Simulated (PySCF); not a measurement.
Metal–ligand bonds in Hf(F)3–Y. All species are isolated molecules in the gas phase. One relaxed conformer stands for each flexible species; it need not be the lowest. Multiplicities are imposed; where one is given, others were not computed. Strings in code marks are SMILES.

The dipole moment from two functionals at the same geometries (PBE-D3(BJ)/def2-SVP), both in PySCF: PBE-D3(BJ)/def2-TZVP and TPSSh-D3(BJ)/def2-TZVP. 

```tsv
species	PBE-D3(BJ)/def2-TZVP (D)
ligand removed as a radical ([Hf(F)3])	0.02
Y = Cl	0.00
Y = Br	0.11
Y = CH3 ([Hf(F)3(CH3)])	0.89
free radical OH	1.73
free radical NH2 (`[NH2]`)	1.92
free radical CH3 (`[CH3]`)	0.00
free radical OCH3 (`C[O]`)	2.10
free radical N(CH3)2 (`C[N]C`)	1.70
free radical SH	0.87
```

### Question
What does TPSSh-D3(BJ)/def2-TZVP give for each?

### Answer

- ligand removed as a radical ([Hf(F)3]): 0.02
- Y = Cl: 0.03
- Y = Br: 0.06
- Y = CH3 ([Hf(F)3(CH3)]): 0.79
- free radical OH: 1.75
- free radical NH2 (`[NH2]`): 1.93
- free radical CH3 (`[CH3]`): 0.00
- free radical OCH3 (`C[O]`): 2.02
- free radical N(CH3)2 (`C[N]C`): 1.70
- free radical SH: 0.88
Over these rows, drawn at random from the members with no instability flagged (it was tested for open shells, ions and some series alone), PBE minus TPSSh-D3(BJ): mean +0.02 D, from -0.03 D to +0.10 D.
